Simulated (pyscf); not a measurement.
Thermochemistry of product channels of HS–Sn(Cl)(Cl)–Cl + H• on the doublet surface, in kcal/mol, from ωB97M-D3(BJ)/def2-TZVP energies (ideal gas, 1 atm, RRHO with modes under 100 cm⁻¹ raised to 100, one conformer, R ln 2 for chiral ones without a mode under 150 cm⁻¹). PySCF, gas phase, ωB97X-D3(BJ)/def2-SVP geometries. The geometry of HS–Sn(Cl)(Cl)–Cl keeps one small imaginary mode (20i cm⁻¹), so it is not a strict minimum.

| products | ΔE | ΔH(298 K) | ΔG(600 K) | ΔG(1200 K) |
|---|---|---|---|---|
| H₂S + Cl–Sn•(Cl)–Cl | (withheld) | -25.1 | -30.2 | -32.6 |
| •S–Sn(Cl)(Cl)–Cl + H₂ | (withheld) | -11.5 | -12.6 | -12.8 |

Q: What belongs in the gaps?

A: 
- H₂S + Cl–Sn•(Cl)–Cl, ΔE: -27.9
- •S–Sn(Cl)(Cl)–Cl + H₂, ΔE: -12.7

These are energies of the channels, which say nothing of barriers. Elements past Kr carry the def2 core potentials, without spin-orbit coupling.
